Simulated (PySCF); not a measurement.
PySCF job for hydrogen isocyanide cation (CHN), SMILES [C-]#[NH+] (connectivity only; charge and spin as stated), charge +1, multiplicity 2, M06-2X/def2-TZVPD. Geometry: PBE-D3(BJ)/def2-TZVPD. The multiplicity is an assumed one; other spin states were not compared.

```python
import numpy as np
from pyscf import gto, scf, dft, lo
from pyscf.data import radii
from pyscf.prop.polarizability import uks as pol

mol = gto.M(
    atom='''
    C     0.00000000    0.00000000    0.72566631
    N     0.00000000    0.00000000   -0.41567830
    H     0.00000000    0.00000000   -1.44424976
    ''',
    basis='def2-TZVPD',
    charge=1,
    spin=1,
    max_memory=1600,
    verbose=4,
)
mf = dft.UKS(mol, xc='m06-2x').density_fit(auxbasis='def2-universal-jkfit')
mf.grids.level = 4
mf.conv_tol = 1e-10
mf.max_cycle = 100
mf.kernel()
fine, coarse = mf.grids, dft.Grids(mol).set(level=1).build(with_non0tab=True)
for _ in range(3):  # follow internal instabilities
    mf.grids = coarse
    mo, _, stable, _ = mf.stability(return_status=True, nroots=4)
    mf.grids = fine
    if stable:
        break
    mf.kernel(mf.make_rdm1(mo, mf.mo_occ))
mf.analyze()

# [left out here: the lines that compute and print the populations, bond orders and multipoles]
```

Output:

```
PySCF version 2.14.0

[INPUT] verbose = 4
[INPUT] num. atoms = 3
[INPUT] num. electrons = 13
[INPUT] charge = 1
[INPUT] spin (= nelec alpha-beta = 2S) = 1
[INPUT] symmetry False subgroup None
[INPUT] Mole.unit = angstrom
[INPUT] Symbol           X                Y                Z      unit          X                Y                Z       unit  Magmom
[INPUT]  1 C      0.000000000000   0.000000000000   0.725666310000 AA    0.000000000000   0.000000000000   1.371310583724 Bohr   0.0
[INPUT]  2 N      0.000000000000   0.000000000000  -0.415678300000 AA    0.000000000000   0.000000000000  -0.785518142925 Bohr   0.0
[INPUT]  3 H      0.000000000000   0.000000000000  -1.444249760000 AA    0.000000000000   0.000000000000  -2.729236501869 Bohr   0.0

nuclear repulsion = 24.5375985914596
number of shells = 31
number of NR pGTOs = 115
number of NR cGTOs = 83
basis = def2-TZVPD
ecp = {}


[settings echo left out]
init E= -93.572888487928
  alpha nocc = 7  HOMO = -0.350881684745886  LUMO = 0.00159563421251463
  beta  nocc = 6  HOMO = -0.415646769292314  LUMO = -0.3508816847459

WARN: HOMO -0.350881684745886 >= LUMO -0.3508816847459

cycle= 1 E= -92.8999369938081  delta_E= 0.673  |g|= 0.286  |ddm|= 0.995
  alpha nocc = 7  HOMO = -0.861753460350575  LUMO = -0.323950801050567
  beta  nocc = 6  HOMO = -0.84061506790001  LUMO = -0.627338289344038
  HOMO = -0.8406150679  LUMO = -0.627338289344  gap/eV = 5.80356
cycle= 2 E= -92.9168435579153  delta_E= -0.0169  |g|= 0.319  |ddm|= 0.407
  alpha nocc = 7  HOMO = -0.838333777554759  LUMO = -0.281591280287391
  beta  nocc = 6  HOMO = -0.823081442448615  LUMO = -0.571445860693743
  HOMO = -0.823081442449  LUMO = -0.571445860694  gap/eV = 6.84735
cycle= 3 E= -92.955408619049  delta_E= -0.0386  |g|= 0.112  |ddm|= 0.188
  alpha nocc = 7  HOMO = -0.806293576450881  LUMO = -0.258278466303851
  beta  nocc = 6  HOMO = -0.79033538584832  LUMO = -0.616178471425442
  HOMO = -0.790335385848  LUMO = -0.616178471425  gap/eV = 4.73905
[...]
MO #37  energy= 0.707806002485605  | 0.661048309606118  occ= 0 | 0
MO #38  energy= 0.707806002485647  | 0.66104830960612   occ= 0 | 0
MO #39  energy= 0.744842360020026  | 0.736463356350633  occ= 0 | 0
MO #40  energy= 1.02691052102652   | 0.847347947115438  occ= 0 | 0
MO #41  energy= 1.07964677580499   | 1.07272688238819   occ= 0 | 0
MO #42  energy= 1.0796468549627    | 1.07272731976828   occ= 0 | 0
MO #43  energy= 1.13537987472489   | 1.10834974704231   occ= 0 | 0
MO #44  energy= 1.1353798747249    | 1.10834974704232   occ= 0 | 0
MO #45  energy= 1.18946882156184   | 1.15269588846136   occ= 0 | 0
MO #46  energy= 1.3397271504634    | 1.36299448815085   occ= 0 | 0
MO #47  energy= 1.33972715046343   | 1.36299448815089   occ= 0 | 0
MO #48  energy= 1.40509703608203   | 1.37323637277197   occ= 0 | 0
MO #49  energy= 1.72015247222653   | 1.71400916126367   occ= 0 | 0
MO #50  energy= 1.93950407743245   | 1.92109601656131   occ= 0 | 0
MO #51  energy= 1.93950407743247   | 1.92109601656133   occ= 0 | 0
MO #52  energy= 2.12018288439203   | 2.09746469753898   occ= 0 | 0
MO #53  energy= 2.12018288439206   | 2.09746469753899   occ= 0 | 0
MO #54  energy= 2.14386281963791   | 2.12646356861176   occ= 0 | 0
MO #55  energy= 2.30123606129092   | 2.30675156901649   occ= 0 | 0
MO #56  energy= 2.30123606129093   | 2.30675156901652   occ= 0 | 0
MO #57  energy= 2.43795034500552   | 2.41473482184519   occ= 0 | 0
MO #58  energy= 2.43795196306334   | 2.41709726344126   occ= 0 | 0
MO #59  energy= 2.57474274383929   | 2.41709918207248   occ= 0 | 0
MO #60  energy= 2.69569298408753   | 2.56750410177481   occ= 0 | 0
MO #61  energy= 2.69570134896413   | 2.69126939793795   occ= 0 | 0
MO #62  energy= 2.70903839087969   | 2.691269397938     occ= 0 | 0
MO #63  energy= 2.70903839087973   | 2.73231610881398   occ= 0 | 0
MO #64  energy= 2.73459095095168   | 2.73232130563601   occ= 0 | 0
MO #65  energy= 3.11844092971336   | 3.0621107215448    occ= 0 | 0
MO #66  energy= 3.26013499111658   | 3.18333847006283   occ= 0 | 0
MO #67  energy= 3.26013499111665   | 3.1833384700629    occ= 0 | 0
MO #68  energy= 3.60119461112294   | 3.55763837503708   occ= 0 | 0
MO #69  energy= 3.60119461112296   | 3.58644214688258   occ= 0 | 0
MO #70  energy= 3.62514313527013   | 3.58644214688265   occ= 0 | 0
MO #71  energy= 4.11660071012111   | 4.02039697520154   occ= 0 | 0
MO #72  energy= 4.1166089972065    | 4.09422515426417   occ= 0 | 0
MO #73  energy= 4.13017051290133   | 4.0942362926622    occ= 0 | 0
MO #74  energy= 4.33821189752643   | 4.30822128205315   occ= 0 | 0
MO #75  energy= 4.33821764159903   | 4.30823314835909   occ= 0 | 0
MO #76  energy= 4.46428875072403   | 4.43874503560279   occ= 0 | 0
MO #77  energy= 4.46428875072407   | 4.43874503560286   occ= 0 | 0
MO #78  energy= 5.09540192226978   | 5.07358698386507   occ= 0 | 0
MO #79  energy= 5.09540192226979   | 5.0735869838651    occ= 0 | 0
MO #80  energy= 5.19862490113299   | 5.16464785440338   occ= 0 | 0
MO #81  energy= 6.04640805518794   | 6.01561535192769   occ= 0 | 0
MO #82  energy= 21.8645837280476   | 21.8673810677766   occ= 0 | 0
MO #83  energy= 32.1787882138141   | 32.1769401664772   occ= 0 | 0

To work with the spin densities directly, `use mulliken_meta_spin()` only printing them here.

 ** Mulliken spin pop alpha/beta on meta-lowdin orthogonal AOs **
 ** Mulliken Spin Density (per AO)  **
spin_pop of  0 C 1s        0.00001
spin_pop of  0 C 2s        0.47889
spin_pop of  0 C 3s        0.00086
spin_pop of  0 C 4s        0.00025
spin_pop of  0 C 5s        0.00007
spin_pop of  0 C 6s        0.00001
spin_pop of  0 C 2px       0.11084
spin_pop of  0 C 2py       0.11084
spin_pop of  0 C 2pz       0.48989
spin_pop of  0 C 3px       0.00148
spin_pop of  0 C 3py       0.00148
spin_pop of  0 C 3pz       0.00417
spin_pop of  0 C 4px       0.00001
spin_pop of  0 C 4py       0.00001
spin_pop of  0 C 4pz      -0.00004
spin_pop of  0 C 3dxy     -0.00000
spin_pop of  0 C 3dyz     -0.00049
spin_pop of  0 C 3dz^2    -0.00001
spin_pop of  0 C 3dxz     -0.00049
spin_pop of  0 C 3dx2-y2   -0.00000
spin_pop of  0 C 4dxy      0.00000
spin_pop of  0 C 4dyz     -0.00010
spin_pop of  0 C 4dz^2     0.00022
spin_pop of  0 C 4dxz     -0.00010
spin_pop of  0 C 4dx2-y2    0.00000
spin_pop of  0 C 5dxy      0.00000
spin_pop of  0 C 5dyz      0.00000
spin_pop of  0 C 5dz^2     0.00008
spin_pop of  0 C 5dxz      0.00000
spin_pop of  0 C 5dx2-y2   -0.00000
spin_pop of  0 C 4f-3      0.00000
spin_pop of  0 C 4f-2      0.00000
spin_pop of  0 C 4f-1      0.00003
spin_pop of  0 C 4f+0      0.00033
spin_pop of  0 C 4f+1      0.00003
spin_pop of  0 C 4f+2      0.00000
spin_pop of  0 C 4f+3      0.00000
spin_pop of  1 N 1s        0.00000
spin_pop of  1 N 2s       -0.00518
spin_pop of  1 N 3s        0.00067
spin_pop of  1 N 4s        0.00008
spin_pop of  1 N 5s        0.00020
spin_pop of  1 N 6s        0.00008
spin_pop of  1 N 2px      -0.11267
spin_pop of  1 N 2py      -0.11267
spin_pop of  1 N 2pz       0.00891
spin_pop of  1 N 3px       0.00047
spin_pop of  1 N 3py       0.00047
spin_pop of  1 N 3pz       0.00031
spin_pop of  1 N 4px       0.00004
spin_pop of  1 N 4py       0.00004
spin_pop of  1 N 4pz       0.00002
spin_pop of  1 N 3dxy     -0.00000
spin_pop of  1 N 3dyz      0.00002
spin_pop of  1 N 3dz^2     0.00068
spin_pop of  1 N 3dxz      0.00002
spin_pop of  1 N 3dx2-y2   -0.00000
spin_pop of  1 N 4dxy      0.00000
spin_pop of  1 N 4dyz      0.00009
spin_pop of  1 N 4dz^2     0.00013
spin_pop of  1 N 4dxz      0.00009
spin_pop of  1 N 4dx2-y2   -0.00000
spin_pop of  1 N 5dxy     -0.00000
spin_pop of  1 N 5dyz      0.00019
spin_pop of  1 N 5dz^2     0.00021
spin_pop of  1 N 5dxz      0.00019
spin_pop of  1 N 5dx2-y2   -0.00000
spin_pop of  1 N 4f-3     -0.00000
spin_pop of  1 N 4f-2     -0.00000
spin_pop of  1 N 4f-1     -0.00005
spin_pop of  1 N 4f+0      0.00037
spin_pop of  1 N 4f+1     -0.00005
spin_pop of  1 N 4f+2      0.00000
spin_pop of  1 N 4f+3     -0.00000
spin_pop of  2 H 1s        0.01815
spin_pop of  2 H 2s        0.00029
spin_pop of  2 H 3s        0.00008
spin_pop of  2 H 2px       0.00003
spin_pop of  2 H 2py       0.00003
spin_pop of  2 H 2pz       0.00006
spin_pop of  2 H 3px       0.00010
spin_pop of  2 H 3py       0.00010
spin_pop of  2 H 3pz       0.00020
 ** Mulliken Spin Density (per atom)  **
spin density of  0 C =      1.19827
spin density of  1 N =     -0.21731
spin density of  2 H =      0.01904
 ** Mulliken pop alpha/beta on meta-lowdin orthogonal AOs **
 ** Mulliken pop       alpha | beta **
pop of  0 C 1s        0.99998 | 0.99997
pop of  0 C 2s        0.75917 | 0.28028
pop of  0 C 3s        0.00378 | 0.00291
pop of  0 C 4s        0.00084 | 0.00059
pop of  0 C 5s        0.00024 | 0.00017
pop of  0 C 6s        0.00003 | 0.00002
pop of  0 C 2px       0.43451 | 0.32367
pop of  0 C 2py       0.43451 | 0.32367
pop of  0 C 2pz       0.64641 | 0.15652
pop of  0 C 3px       0.00420 | 0.00272
pop of  0 C 3py       0.00420 | 0.00272
pop of  0 C 3pz       0.00781 | 0.00365
pop of  0 C 4px       0.00001 | 0.00000
pop of  0 C 4py       0.00001 | 0.00000
pop of  0 C 4pz       0.00168 | 0.00171
pop of  0 C 3dxy      0.00000 | 0.00000
pop of  0 C 3dyz      0.00152 | 0.00201
pop of  0 C 3dz^2     0.00287 | 0.00288
pop of  0 C 3dxz      0.00152 | 0.00201
pop of  0 C 3dx2-y2    0.00000 | 0.00000
pop of  0 C 4dxy      0.00000 | 0.00000
pop of  0 C 4dyz      0.00003 | 0.00013
pop of  0 C 4dz^2     0.00043 | 0.00021
pop of  0 C 4dxz      0.00003 | 0.00013
pop of  0 C 4dx2-y2    0.00000 | 0.00000
pop of  0 C 5dxy      0.00000 | 0.00000
pop of  0 C 5dyz      0.00001 | 0.00001
pop of  0 C 5dz^2     0.00035 | 0.00028
pop of  0 C 5dxz      0.00001 | 0.00001
pop of  0 C 5dx2-y2    0.00000 | 0.00000
pop of  0 C 4f-3      0.00000 | 0.00000
pop of  0 C 4f-2      0.00000 | 0.00000
pop of  0 C 4f-1      0.00010 | 0.00006
pop of  0 C 4f+0      0.00058 | 0.00025
pop of  0 C 4f+1      0.00010 | 0.00006
pop of  0 C 4f+2      0.00000 | 0.00000
pop of  0 C 4f+3      0.00000 | 0.00000
pop of  1 N 1s        0.99998 | 0.99998
pop of  1 N 2s        0.60127 | 0.60645
pop of  1 N 3s        0.00418 | 0.00351
pop of  1 N 4s        0.00045 | 0.00038
pop of  1 N 5s        0.00030 | 0.00010
pop of  1 N 6s        0.00009 | 0.00001
pop of  1 N 2px       0.55589 | 0.66856
pop of  1 N 2py       0.55589 | 0.66856
pop of  1 N 2pz       0.65017 | 0.64125
pop of  1 N 3px       0.00083 | 0.00036
pop of  1 N 3py       0.00083 | 0.00036
pop of  1 N 3pz       0.00216 | 0.00185
pop of  1 N 4px       0.00032 | 0.00028
pop of  1 N 4py       0.00032 | 0.00028
pop of  1 N 4pz       0.00065 | 0.00063
pop of  1 N 3dxy      0.00000 | 0.00000
pop of  1 N 3dyz      0.00073 | 0.00071
pop of  1 N 3dz^2     0.00418 | 0.00350
pop of  1 N 3dxz      0.00073 | 0.00071
pop of  1 N 3dx2-y2    0.00000 | 0.00000
pop of  1 N 4dxy      0.00000 | 0.00000
pop of  1 N 4dyz      0.00027 | 0.00018
pop of  1 N 4dz^2     0.00033 | 0.00019
pop of  1 N 4dxz      0.00027 | 0.00018
pop of  1 N 4dx2-y2    0.00000 | 0.00000
pop of  1 N 5dxy      0.00000 | 0.00000
pop of  1 N 5dyz      0.00071 | 0.00052
pop of  1 N 5dz^2     0.00066 | 0.00045
pop of  1 N 5dxz      0.00071 | 0.00052
pop of  1 N 5dx2-y2    0.00000 | 0.00000
pop of  1 N 4f-3      0.00000 | 0.00000
pop of  1 N 4f-2      0.00000 | 0.00000
pop of  1 N 4f-1      0.00045 | 0.00050
pop of  1 N 4f+0      0.00202 | 0.00165
pop of  1 N 4f+1      0.00045 | 0.00050
pop of  1 N 4f+2      0.00000 | 0.00000
pop of  1 N 4f+3      0.00000 | 0.00000
pop of  2 H 1s        0.29910 | 0.28095
pop of  2 H 2s        0.00524 | 0.00496
pop of  2 H 3s        0.00333 | 0.00325
pop of  2 H 2px       0.00003 | 0.00000
pop of  2 H 2py       0.00003 | 0.00000
pop of  2 H 2pz       0.00054 | 0.00049
pop of  2 H 3px       0.00039 | 0.00029
pop of  2 H 3py       0.00039 | 0.00029
pop of  2 H 3pz       0.00118 | 0.00097
In total             7.00000 | 6.00000
 [note: PySCF takes these on meta-Lowdin orbitals]
 ** Mulliken atomic charges   ( Nelec_alpha | Nelec_beta ) **
charge of  0C =      0.58844  (     3.30491      2.10665 )
charge of  1N =      0.01299  (     3.38485      3.60216 )
charge of  2H =      0.39858  (     0.31023      0.29119 )

WARN: System has nonzero charge 1; the dipole moment is origin-dependent.
Location of origin: [0. 0. 0.]

Dipole moment(X, Y, Z, Debye): -0.00000,  0.00000, -0.36116
Mulliken charges [0.48   0.0647 0.4553] spin [ 1.2082 -0.2305  0.0223]
lowdin charges [0.484  0.3229 0.1931] spin [0.9793 0.0148 0.0059]
meta_lowdin charges [0.5884 0.013  0.3986] spin [ 1.1983 -0.2173  0.019 ]
bond order C1-N2: Mayer 2.810, Wiberg (Lowdin) 3.306
bond order C1-H3: Mayer 0.007, Wiberg (Lowdin) 0.259
bond order N2-H3: Mayer 0.778, Wiberg (Lowdin) 0.932
dipole / D [-0.      0.     -0.3612] traceless quadrupole (Buckingham) / D A [[-3.9618 -0.     -0.    ]
 [-0.     -3.9618  0.    ]
 [-0.      0.      7.9236]]
ESP charges [ 0.8332 -0.431   0.5978]
Isotropic polarizability 11.8683741609
Polarizability anisotropy 6.37620799714
```

Self-consistency was reached.
